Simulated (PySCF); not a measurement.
**doublet [C2F2]+: levels of theory compared**

We compute a comparison of 6 runs (UB3LYP/cc-pVTZ, UBHLYP/cc-pVTZ, UBLYP/cc-pVTZ, UM06-2X/cc-pVTZ, UPBE/cc-pVTZ, UPBE0/cc-pVTZ) of doublet [C2F2]+. Input form: a Python script.

Program for the calculation: PySCF 2.14.0.

2 further runs of the same task are left out: 2 set aside as unsound or not needed. Runs told in other sessions of the task aren't counted.

## 1. Starting point

The species is [C2F2]+ (4 atoms), meant as a doublet with charge +1. SMILES of the parent species: `FC#CF`. The coordinates come from a PBE0-D4/def2-TZVP relaxation. That shape belongs to the parent species and isn't relaxed for this state.

Bond lengths: F1–C2 1.277 Å, C2–C3 1.184 Å, C3–F4 1.277 Å. Angles: F1–C2–C3 180.0°, C2–C3–F4 180.0°.

## 2. A single-point energy at UB3LYP/cc-pVTZ (run 1)

Input file run.py:

```python
from pyscf import gto, dft

mol = gto.Mole()
mol.atom = 'F -0.136400 0.128000 1.852800; C -0.033700 0.030200 0.583200; C 0.061400 -0.060400 -0.593400; F 0.164100 -0.158200 -1.863000'
mol.charge = 1
mol.max_memory = 1860
mol.basis = 'cc-pvtz'
mol.verbose = 3
mol.spin = 1
mol.build()

ks = dft.UKS(mol, xc='b3lyp')
ks.grids.level = 5
ks.conv_tol = 1e-10
ks.kernel()
if not ks.converged:
    ks = ks.newton().run(ks.mo_coeff, ks.mo_occ)

e_tot = ks.e_tot
print('E = %.10f Eh' % e_tot)
```

The run is started by

```sh
$ OMP_NUM_THREADS=1 python run.py
```

The program printed:

```text
WARN: HOMO -0.296093617271462 >= LUMO -0.296093617271463

converged SCF energy = -275.446981068947  <S^2> = 0.75160857  2S+1 = 2.0016079
E = -275.4469810689 Eh
```

Run time: 32 s. Hardware: 1 thread of Arm Neoverse V1, shared host; peak memory 0.66 GiB.

## 3. The energy at UBHLYP/cc-pVTZ (run 2)

Input file calc.py:

```python
from pyscf import gto, dft

system = gto.M(
    atom='F -0.136400 0.128000 1.852800; C -0.033700 0.030200 0.583200; C 0.061400 -0.060400 -0.593400; F 0.164100 -0.158200 -1.863000',
    basis='cc-pvtz',
    spin=1,
    verbose=3,
    charge=1,
    max_memory=1860,
)

myscf = dft.UKS(system)
myscf.xc = 'bhandhlyp'
myscf.grids.level = 5
myscf.conv_tol = 1e-10
myscf.kernel()
if not myscf.converged:
    myscf = myscf.newton().run(myscf.mo_coeff, myscf.mo_occ)

e_tot = myscf.e_tot
print('Final energy', e_tot)
```

The run is started by

```sh
$ OMP_NUM_THREADS=1 python calc.py
```

The program printed:

```text
WARN: HOMO -0.288733198360721 >= LUMO -0.288733198360723

converged SCF energy = -275.322773163042  <S^2> = 0.75288243  2S+1 = 2.0028804
Final energy -275.3227731630419
```

It took 35 s on 1 thread of Arm Neoverse V1, shared host; peak memory 0.66 GiB.

Runs 3 to 4 aren't shown in full; the table further down has their settings and results.

## 4. A single-point energy at UPBE/cc-pVTZ (run 5)

Input file mol.xyz:

```xyz
4
C2F2
F     -0.136400     0.128000     1.852800
C     -0.033700     0.030200     0.583200
C      0.061400    -0.060400    -0.593400
F      0.164100    -0.158200    -1.863000
```

Input file calc.py:

```python
from pyscf import gto, dft

mol = gto.M(
    atom='mol.xyz',
    spin=1,
    max_memory=1860,
    charge=1,
    basis='cc-pvtz',
    verbose=3,
)

calc0 = dft.UKS(mol)
calc0.xc = 'pbe'
calc0.conv_tol = 1e-10
calc0.grids.level = 5
calc0.kernel()
if not calc0.converged:
    calc0 = calc0.newton().run(calc0.mo_coeff, calc0.mo_occ)

e_tot = calc0.e_tot
print('E(%s) = %.9f' % ('PBE', e_tot))
```

The run is started by

```sh
$ OMP_NUM_THREADS=1 python calc.py
```

The program printed:

```text
WARN: HOMO -0.294400464420966 >= LUMO -0.294400464420967

converged SCF energy = -275.178585419175  <S^2> = 0.75123631  2S+1 = 2.0012359
E(PBE) = -275.178585419
```

Wall time 29 s (1 thread of Arm Neoverse V1, shared host); peak memory 0.66 GiB.

## 5. A single-point energy at UPBE0/cc-pVTZ (run 6)

Input file geometry.xyz:

```xyz
4

F     -0.136400     0.128000     1.852800
C     -0.033700     0.030200     0.583200
C      0.061400    -0.060400    -0.593400
F      0.164100    -0.158200    -1.863000
```

Input file calc.py:

```python
from pyscf import gto, dft

mol = gto.M(
    atom='geometry.xyz',
    basis='cc-pvtz',
    verbose=3,
    max_memory=1860,
    charge=1,
    spin=1,
)

myscf = dft.UKS(mol, xc='pbe0')
myscf.grids.level = 5
myscf.conv_tol = 1e-10
myscf.kernel()
if not myscf.converged:
    myscf = myscf.newton().run(myscf.mo_coeff, myscf.mo_occ)

e_tot = myscf.e_tot
print(f'total energy: {e_tot:.8f} hartree')
```

The run is started by

```sh
$ OMP_NUM_THREADS=1 python calc.py
```

The program printed:

```text
converged SCF energy = -275.165200771589  <S^2> = 0.75196772  2S+1 = 2.0019668
total energy: -275.16520077 hartree
```

Wall time 32 s (1 thread of Arm Neoverse V1, shared host); peak memory 0.66 GiB.

## 6. Overview of the runs

```
run            level  energy (Eh)  HOMO energy (eV)  LUMO energy (eV)   ⟨S²⟩  wall time
  1   UB3LYP/cc-pVTZ  -275.446981            -16.78            -14.32  0.752       32 s
  2   UBHLYP/cc-pVTZ  -275.322773            -18.57            -12.78  0.753       35 s
  3    UBLYP/cc-pVTZ  -275.431441            -15.30            -14.96  0.751       29 s
  4  UM06-2X/cc-pVTZ  -275.347758            -18.55            -12.99  0.753       83 s
  5     UPBE/cc-pVTZ  -275.178585            -15.39            -15.04  0.751       29 s
  6    UPBE0/cc-pVTZ  -275.165201            -17.02            -13.96  0.752       32 s
```

## 7. Outcome

| quantity | value |
| --- | --- |
| run 6: total energy | -275.16520 Eh |
| run 6: HOMO energy (highest over α and β) | -17.02 eV |
| run 6: LUMO energy (lowest over α and β) | -13.96 eV |
| run 6: ⟨S²⟩ | 0.752 |

Totals of different functionals can't be ranked against each other. All runs together took 4 min, the longest 83 s.
